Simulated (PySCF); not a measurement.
**doublet C2H5NO+: levels of theory compared**

Aim: a comparison of 6 runs (UHF/STO-3G, UHF/3-21G, UB3LYP/6-31G*, U-wB97M-V/def2-SVP, UB2PLYP/def2-SVP, USCS-MP2/def2-SVP) of doublet C2H5NO+. The job is set up through a Python script.

The calculation is run with PySCF 2.14.0.

2 further runs of the same task are left out: 2 set aside as unsound or not needed.

**1. The system as given**

C2H5NO+ has 9 atoms, charge +1, and is taken as a doublet. SMILES of the parent species: `C/C=N/O`. The coordinates come from a PBE0-D4/def2-TZVP relaxation. That shape belongs to the parent species and isn't relaxed for this state.

Bond lengths: C1–C2 1.484 Å, C2–N3 1.265 Å, N3–O4 1.386 Å, C1–H5 1.094 Å, C1–H6 1.090 Å, C1–H7 1.094 Å, C2–H8 1.092 Å, O4–H9 0.961 Å. Some angles: C1–C2–N3 120.1°, C2–N3–O4 111.8°, C1–C2–H8 119.8°, N3–C2–H8 120.1°, C2–C1–H5 110.7°, C2–C1–H6 110.4°, C2–C1–H7 110.7°, N3–O4–H9 102.9°, H5–C1–H6 109.0°, H5–C1–H7 107.0°.

**2. The energy at UHF/STO-3G (run 1)**

Contents of calc.py:

```python
from pyscf import gto, scf

mol = gto.M(
    atom=[
    ('C', (-0.999280, 0.587920, 0.688160)),
    ('C', (-0.158930, -0.219510, -0.230580)),
    ('N', (1.101880, -0.122630, -0.187900)),
    ('O', (1.712900, -0.949740, -1.116540)),
    ('H', (-1.619700, -0.060530, 1.313900)),
    ('H', (-0.373670, 1.207730, 1.329990)),
    ('H', (-1.679180, 1.232480, 0.123170)),
    ('H', (-0.631750, -0.898110, -0.944170)),
    ('H', (2.647720, -0.777630, -0.976020)),
],
    spin=1,
    verbose=3,
    basis='sto-3g',
    max_memory=1860,
    charge=1,
)

mf = scf.UHF(mol)
mf.conv_tol = 1e-10
mf.kernel()
if not mf.converged:
    mf = mf.newton().run(mf.mo_coeff, mf.mo_occ)

e_tot = mf.e_tot
print('Final energy', e_tot)
```

Started as:

```bash
$ OMP_NUM_THREADS=1 python calc.py
```

Output:

```text
converged SCF energy = -204.981896170867  <S^2> = 0.84661514  2S+1 = 2.0943879
Final energy -204.98189617086746
```

Run time: 0.56 s. Hardware: 1 thread of Arm Neoverse V2, shared host; peak memory 0.099 GiB.

**3. A single-point energy at UHF/3-21G (run 2)**

Contents of job.py:

```python
from pyscf import gto, scf

mol = gto.Mole()
mol.atom = '''
C   -0.999280   0.587920   0.688160
C   -0.158930  -0.219510  -0.230580
N    1.101880  -0.122630  -0.187900
O    1.712900  -0.949740  -1.116540
H   -1.619700  -0.060530   1.313900
H   -0.373670   1.207730   1.329990
H   -1.679180   1.232480   0.123170
H   -0.631750  -0.898110  -0.944170
H    2.647720  -0.777630  -0.976020
'''
mol.charge = 1
mol.verbose = 4
mol.basis = '3-21g'
mol.max_memory = 1860
mol.spin = 1
mol.build()

mf = scf.UHF(mol)
mf.conv_tol = 1e-10
mf.kernel()
if not mf.converged:
    mf = mf.newton().run(mf.mo_coeff, mf.mo_occ)

e_final = mf.e_tot
print('Final energy', e_final)
```

Started as:

```bash
$ OMP_NUM_THREADS=1 python job.py
```

Output:

```text
PySCF version 2.14.0

[... 133 lines left out ...]
converged SCF energy = -206.393678626716  <S^2> = 0.78152032  2S+1 = 2.0312758
Final energy -206.39367862671622
```

Wall time 0.68 s (1 thread of Arm Neoverse V2, shared host); peak memory 0.1 GiB.

**4. The energy at UB3LYP/6-31G(d) (spherical functions) (run 3)**

Contents of run.py:

```python
from pyscf import gto, dft

mol = gto.M(
    atom='''
C   -0.999280   0.587920   0.688160
C   -0.158930  -0.219510  -0.230580
N    1.101880  -0.122630  -0.187900
O    1.712900  -0.949740  -1.116540
H   -1.619700  -0.060530   1.313900
H   -0.373670   1.207730   1.329990
H   -1.679180   1.232480   0.123170
H   -0.631750  -0.898110  -0.944170
H    2.647720  -0.777630  -0.976020
''',
    verbose=4,
    basis='6-31g*',
    max_memory=1860,
    spin=1,
    charge=1,
)

calc0 = dft.UKS(mol)
calc0.xc = 'b3lyp'
calc0.grids.level = 5
calc0.conv_tol = 1e-10
calc0.kernel()
if not calc0.converged:
    calc0 = calc0.newton().run(calc0.mo_coeff, calc0.mo_occ)

energy = calc0.e_tot
print('E = %.10f Eh' % energy)
```

Started as:

```bash
$ OMP_NUM_THREADS=1 python run.py
```

Output:

```text
PySCF version 2.14.0

[... 58 lines left out ...]
WARN: HOMO -0.300145620851672 >= LUMO -0.300145620851671
[... 54 lines left out ...]
converged SCF energy = -208.775370094661  <S^2> = 0.75312196  2S+1 = 2.0031195
E = -208.7753700947 Eh
```

Wall time 24 s (1 thread of Arm Neoverse V2, shared host); peak memory 0.36 GiB.

Runs 4 to 5 aren't shown in full; the table further down has their settings and results.

**5. A single-point energy at USCS-MP2/def2-SVP (run 6)**

Contents of run.py:

```python
from pyscf import gto, scf, mp

molecule = gto.M(
    atom='''
C     -0.999280     0.587920     0.688160
C     -0.158930    -0.219510    -0.230580
N      1.101880    -0.122630    -0.187900
O      1.712900    -0.949740    -1.116540
H     -1.619700    -0.060530     1.313900
H     -0.373670     1.207730     1.329990
H     -1.679180     1.232480     0.123170
H     -0.631750    -0.898110    -0.944170
H      2.647720    -0.777630    -0.976020
''',
    charge=1,
    basis='def2-svp',
    verbose=3,
    max_memory=1860,
    spin=1,
)

mf = scf.UHF(molecule)
mf.conv_tol = 1e-10
mf.kernel()
if not mf.converged:
    mf = mf.newton().run(mf.mo_coeff, mf.mo_occ)

pt = mp.MP2(mf, frozen=4).run()
etot = mf.e_tot + 1.2 * pt.e_corr_os + pt.e_corr_ss / 3
print(f'total energy: {etot:.8f} hartree')
```

Started as:

```bash
$ OMP_NUM_THREADS=1 python run.py
```

Output:

```text
converged SCF energy = -207.397020471784  <S^2> = 0.77464309  2S+1 = 2.0244931
E(UMP2) = -207.990316321288  E_corr = -0.593295849503312
E(SCS-UMP2) = -207.980203199534  E_corr = -0.583182727749496
total energy: -207.98020320 hartree
```

It took 2.5 s on 1 thread of Arm Neoverse V2, shared host; peak memory 0.19 GiB.

**6. All runs side by side**

```
run                                level  integration grid  nlc grid  energy (Eh)  HOMO energy (eV)  LUMO energy (eV)   ⟨S²⟩  wall time
  1                           UHF/STO-3G                 –         –  -204.981896            -17.63             -4.56  0.847     0.56 s
  2                            UHF/3-21G                 –         –  -206.393679            -18.90             -6.98  0.782     0.68 s
  3  UB3LYP/6-31G* (spherical functions)                 5         –  -208.775370            -15.04            -12.34  0.753       24 s
  4                   U-wB97M-V/def2-SVP                 5         1  -208.527017            -17.82            -10.02  0.755    2.3 min
  5                     UB2PLYP/def2-SVP                 5         –  -208.406466            -17.03            -10.56  0.758       36 s
  6                    USCS-MP2/def2-SVP                 –         –  -207.980203            -19.25             -7.24  0.775      2.5 s
```

**7. Outcome**

```
                                                         quantity          value
                                              run 6: total energy  -207.98020 Eh
run 6: HOMO energy (Hartree–Fock orbitals) (highest over α and β)      -19.25 eV
 run 6: LUMO energy (Hartree–Fock orbitals) (lowest over α and β)       -7.24 eV
               run 6: correlation energy (4 core orbitals frozen)     -583.2 mEh
                         run 6: ⟨S²⟩ of the reference determinant          0.775
```

Totals of different functionals can't be ranked against each other. In run 1 the basis is minimal, so the values are rough. All runs together took 3.3 min, the longest 2.3 min.
